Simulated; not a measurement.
## Nudged elastic band run: CH5AlO

Input file:

```yaml
crystal:
  periodic: [false, false, false]
  atoms:
    - { symbol: Al, position_ang: [0.264886, -0.26009, 0.49643] }
    - { symbol: H, position_ang: [-0.221165, -0.626463, 1.967219] }
    - { symbol: C, position_ang: [2.116517, 0.072781, -0.0008] }
    - { symbol: H, position_ang: [2.752712, -0.795283, 0.200647] }
    - { symbol: H, position_ang: [2.216088, 0.313565, -1.062198] }
    - { symbol: H, position_ang: [2.546762, 0.903452, 0.568114] }
    - { symbol: O, position_ang: [-0.907242, -0.150083, -0.741089] }
    - { symbol: H, position_ang: [-1.837857, -0.304679, -0.564224] }
basis:
  gaussian: { orbitals: def2-mTZVP }
hamiltonian:
  xc: pbe0
neb:
  order_check: false
  images: 9
  f_tol: 0.05
  max_iterations: 60
  final_atoms:
    - { symbol: Al, position_ang: [-2.37418185, 0.57942832, 0.34325584] }
    - { symbol: H, position_ang: [2.44237456, -0.126181, 1.55615558] }
    - { symbol: C, position_ang: [2.39005331, -0.00058215, 0.47464614] }
    - { symbol: H, position_ang: [1.36471033, -0.15003104, 0.1380459] }
    - { symbol: H, position_ang: [2.71913042, 1.00462742, 0.21124] }
    - { symbol: H, position_ang: [3.04243923, -0.73052433, -0.00450448] }
    - { symbol: O, position_ang: [-1.31010284, -0.39316008, -0.56899058] }
    - { symbol: H, position_ang: [-1.34372217, -1.03037714, -1.2857494] }
  initial_path:
    images:
      - { positions_ang: [[0.264886, -0.26009, 0.49643], [-0.221165, -0.626463, 1.967219], [2.116517, 0.072781, -0.0008], [2.752712, -0.795283, 0.200647], [2.216088, 0.313565, -1.062198], [2.546762, 0.903452, 0.568114], [-0.907242, -0.150083, -0.741089], [-1.837857, -0.304679, -0.564224]] }
      - { positions_ang: [[0.21139051, -0.211756, 0.39802951], [0.0277957, -0.50543834, 1.86064058], [2.11976628, 0.0631296, 0.07696517], [2.69943077, -0.83827257, 0.1999501], [2.16911349, 0.36034935, -0.96560091], [2.61569151, 0.83663369, 0.65204173], [-1.03509872, -0.12765971, -0.76909668], [-1.87738853, -0.42378604, -0.58883051]] }
      - { positions_ang: [[0.15789501, -0.163422, 0.29962902], [0.2767564, -0.38441368, 1.75406216], [2.12301556, 0.0534782, 0.15473034], [2.64614954, -0.88126213, 0.1992532], [2.12213897, 0.40713371, -0.86900383], [2.68462102, 0.76981539, 0.73596947], [-1.16295544, -0.10523641, -0.79710435], [-1.91692006, -0.54289308, -0.61343702]] }
      - { positions_ang: [[0.10439952, -0.115088, 0.20122854], [0.5257171, -0.26338902, 1.64748374], [2.12626484, 0.0438268, 0.23249551], [2.5928683, -0.9242517, 0.1985563], [2.07516446, 0.45391806, -0.77240674], [2.75355053, 0.70299708, 0.8198972], [-1.29081216, -0.08281312, -0.82511203], [-1.95645159, -0.66200011, -0.63804352]] }
      - { positions_ang: [[0.05090403, -0.066754, 0.10282805], [0.7746778, -0.14236436, 1.54090532], [2.12951412, 0.0341754, 0.31026068], [2.53958707, -0.96724126, 0.1978594], [2.02818994, 0.50070241, -0.67580966], [2.82248004, 0.63617878, 0.90382493], [-1.41866889, -0.06038982, -0.85311971], [-1.99598312, -0.78110715, -0.66265003]] }
      - { positions_ang: [[-0.00259147, -0.01842, 0.00442756], [1.0236385, -0.0213397, 1.4343269], [2.1327634, 0.024524, 0.38802585], [2.48630584, -1.01023083, 0.19716251], [1.98121543, 0.54748677, -0.57921257], [2.89140955, 0.56936047, 0.98775267], [-1.54652561, -0.03796653, -0.88112738], [-2.03551466, -0.90021419, -0.68725654]] }
      - { positions_ang: [[-0.47690954, 0.10114966, 0.07219322], [1.30738571, -0.04230796, 1.45869264], [2.18422138, 0.01950277, 0.40534991], [2.26198674, -0.83819087, 0.18533919], [2.12879843, 0.6389149, -0.42112206], [2.92161549, 0.30938351, 0.78930124], [-1.49924105, -0.10900524, -0.81870002], [-1.89715616, -0.92624678, -0.80695511]] }
      - { positions_ang: [[-0.95122762, 0.22071933, 0.13995887], [1.59113293, -0.06327622, 1.48305837], [2.23567936, 0.01448154, 0.42267397], [2.03766764, -0.66615091, 0.17351586], [2.27638143, 0.73034303, -0.26303154], [2.95182143, 0.04940655, 0.59084981], [-1.4519565, -0.18004395, -0.75627266], [-1.75879766, -0.95227937, -0.92665369]] }
      - { positions_ang: [[-1.42554569, 0.34028899, 0.20772453], [1.87488014, -0.08424448, 1.50742411], [2.28713735, 0.00946031, 0.43999803], [1.81334853, -0.49411096, 0.16169254], [2.42396442, 0.82177116, -0.10494103], [2.98202736, -0.21057041, 0.39239838], [-1.40467195, -0.25108266, -0.6938453], [-1.62043916, -0.97831196, -1.04635226]] }
      - { positions_ang: [[-1.89986377, 0.45985866, 0.27549018], [2.15862735, -0.10521274, 1.53178984], [2.33859533, 0.00443908, 0.45732209], [1.58902943, -0.322071, 0.14986922], [2.57154742, 0.91319929, 0.05314949], [3.0122333, -0.47054737, 0.19394695], [-1.35738739, -0.32212137, -0.63141794], [-1.48208066, -1.00434455, -1.16605083]] }
      - { positions_ang: [[-2.37418185, 0.57942832, 0.34325584], [2.44237456, -0.126181, 1.55615558], [2.39005331, -0.00058215, 0.47464614], [1.36471033, -0.15003104, 0.1380459], [2.71913042, 1.00462742, 0.21124], [3.04243923, -0.73052433, -0.00450448], [-1.31010284, -0.39316008, -0.56899058], [-1.34372217, -1.03037714, -1.2857494]] }
```

Command:

```bash
$ dft run input.yaml --threads 1 --pin off --max-ram 2048MiB --backend cpu --events-out ev --progress --plain --runs-dir out
```

Output, in part (warnings, iteration lines, the closing report on the highest movable image, with atoms numbered from 0):

```
NEB end point (image 0): max|allowed force component| = 7.004e-3 eV/Å (the criterion of neb.relax_end_points is 1.000e-2)
NEB end point (image 10): max|allowed force component| = 2.460e-2 eV/Å (the criterion of neb.relax_end_points is 1.000e-2)
NEB iter   1: max|band force component| = 9.193e1 eV/Å  barrier→ = 30.1799 eV  barrier← = 29.6947 eV  Δτ_max = 0.2000 Å  (263 SCF iters)
NEB iter   2: max|band force component| = 2.753e1 eV/Å  barrier→ = 8.3788 eV  barrier← = 7.8936 eV  Δτ_max = 0.1969 Å  (255 SCF iters)
NEB iter   3: max|band force component| = 1.501e1 eV/Å  barrier→ = 4.1500 eV  barrier← = 3.6648 eV  Δτ_max = 0.1980 Å  (251 SCF iters)
NEB iter   4: max|band force component| = 6.643e0 eV/Å  barrier→ = 3.9256 eV  barrier← = 3.4404 eV  Δτ_max = 0.1939 Å  (250 SCF iters)
NEB iter   5: max|band force component| = 3.713e0 eV/Å  barrier→ = 3.6247 eV  barrier← = 3.1395 eV  Δτ_max = 0.2000 Å  (250 SCF iters)
NEB iter   6: max|band force component| = 2.132e0 eV/Å  barrier→ = 3.1124 eV  barrier← = 2.6271 eV  Δτ_max = 0.2000 Å  (248 SCF iters)
NEB iter   7: max|band force component| = 2.318e0 eV/Å  barrier→ = 3.2363 eV  barrier← = 2.7511 eV  Δτ_max = 0.1011 Å  (237 SCF iters)
NEB iter   8: max|band force component| = 3.850e0 eV/Å  barrier→ = 3.0937 eV  barrier← = 2.6084 eV  Δτ_max = 0.0503 Å  (238 SCF iters)
NEB iter   9: max|band force component| = 1.483e0 eV/Å  barrier→ = 3.0553 eV  barrier← = 2.5701 eV  Δτ_max = 0.1044 Å  (226 SCF iters)
NEB iter  10: max|band force component| = 5.769e-1 eV/Å  barrier→ = 3.5106 eV  barrier← = 3.0254 eV  Δτ_max = 0.2000 Å  (232 SCF iters)
NEB iter  11: max|band force component| = 7.894e-1 eV/Å  barrier→ = 3.7592 eV  barrier← = 3.2740 eV  Δτ_max = 0.0980 Å  (234 SCF iters)
NEB iter  12: max|band force component| = 7.536e-1 eV/Å  barrier→ = 3.4914 eV  barrier← = 3.0062 eV  Δτ_max = 0.1014 Å  (234 SCF iters)
NEB iter  13: max|band force component| = 6.215e-1 eV/Å  barrier→ = 3.3319 eV  barrier← = 2.8467 eV  Δτ_max = 0.1024 Å  (230 SCF iters)
NEB iter  14: max|band force component| = 1.842e0 eV/Å  barrier→ = 3.2448 eV  barrier← = 2.7596 eV  CI = image 4  Δτ_max = 0.1936 Å  (224 SCF iters)
NEB iter  15: max|band force component| = 5.358e-1 eV/Å  barrier→ = 3.5767 eV  barrier← = 3.0915 eV  CI = image 4  Δτ_max = 0.1860 Å  (230 SCF iters)
NEB iter  16: max|band force component| = 3.157e-1 eV/Å  barrier→ = 3.5289 eV  barrier← = 3.0437 eV  CI = image 4  Δτ_max = 0.0737 Å  (232 SCF iters)
NEB iter  17: max|band force component| = 1.266e-1 eV/Å  barrier→ = 3.5177 eV  barrier← = 3.0325 eV  CI = image 4  Δτ_max = 0.0976 Å  (220 SCF iters)
NEB iter  18: max|band force component| = 1.054e-1 eV/Å  barrier→ = 3.5158 eV  barrier← = 3.0306 eV  CI = image 4  Δτ_max = 0.0625 Å  (218 SCF iters)
NEB iter  19: max|band force component| = 8.842e-2 eV/Å  barrier→ = 3.5145 eV  barrier← = 3.0292 eV  CI = image 4  Δτ_max = 0.0575 Å  (217 SCF iters)
NEB iter  20: max|band force component| = 7.342e-2 eV/Å  barrier→ = 3.5140 eV  barrier← = 3.0288 eV  CI = image 4  Δτ_max = 0.0229 Å  (223 SCF iters)
NEB iter  21: max|band force component| = 5.839e-2 eV/Å  barrier→ = 3.5134 eV  barrier← = 3.0282 eV  CI = image 4  Δτ_max = 0.0187 Å  (217 SCF iters)
NEB iter  22: max|band force component| = 3.471e-2 eV/Å  barrier→ = 3.5134 eV  barrier← = 3.0282 eV  CI = image 4  Δτ_max = 0.0000 Å  (424 SCF iters)
Total energy: -9754.83225043 eV, -358.4834731405 hartree
Atom 0 at    -0.205590    -0.012987     0.716639 Å, force     0.008395    -0.006530    -0.015295 eV/Å
Atom 1 at     1.001744     0.367217     1.663384 Å, force     0.001496     0.005491     0.010430 eV/Å
Atom 2 at     1.913741     0.016080     0.218739 Å, force    -0.013985     0.001593     0.005304 eV/Å
Atom 3 at     2.003570    -1.022217    -0.126186 Å, force     0.002587    -0.005274    -0.000576 eV/Å
Atom 4 at     1.858157     0.706937    -0.632821 Å, force     0.000522     0.002829    -0.001884 eV/Å
Atom 5 at     2.789805     0.265820     0.817547 Å, force     0.002460    -0.000941    -0.001826 eV/Å
Atom 6 at    -0.743606    -0.524736    -0.829061 Å, force     0.007423     0.003441     0.001822 eV/Å
Atom 7 at    -1.687121    -0.642914    -0.964143 Å, force    -0.008900    -0.000608     0.002025 eV/Å
Dipole moment:    -0.162386    -0.011762     0.000898 e Å
```

It converged. Neighbouring images differ by up to 2.4 eV, so the band resolves the path poorly. A vibrational analysis at the climbing image gives one clearly imaginary mode, 1447i cm⁻¹: a first-order saddle point. The orbitals stay closed-shell, which can raise the energy where a bond breaks towards radicals; this wasn't checked here.

Final band (atoms are numbered from 1 in the order of the input):

```tsv
image	path coordinate (Å)	energy (kJ/mol)	Al1–H2 (Å)	Al1–C3 (Å)	H2–C3 (Å)
0	0.00	0.0	1.59	1.95	3.13
1	0.78	0.2	1.59	1.95	3.14
2	1.56	6.9	1.59	1.93	3.02
3	2.33	110.5	1.55	1.91	2.46
4	3.11	339.0	1.58	2.18	1.74
5	3.87	104.5	1.99	2.65	1.14
6	4.62	54.4	2.68	3.34	1.09
7	5.38	48.5	3.44	3.91	1.09
8	6.13	47.6	3.83	4.08	1.09
9	6.89	47.1	4.34	4.35	1.09
10	7.64	46.8	5.02	4.80	1.09
```

Run time: 4.8 min on 1 thread of Intel(R) Xeon(R) 6975P-C (Granite Rapids), on a shared host, peak memory 0.15 GiB.
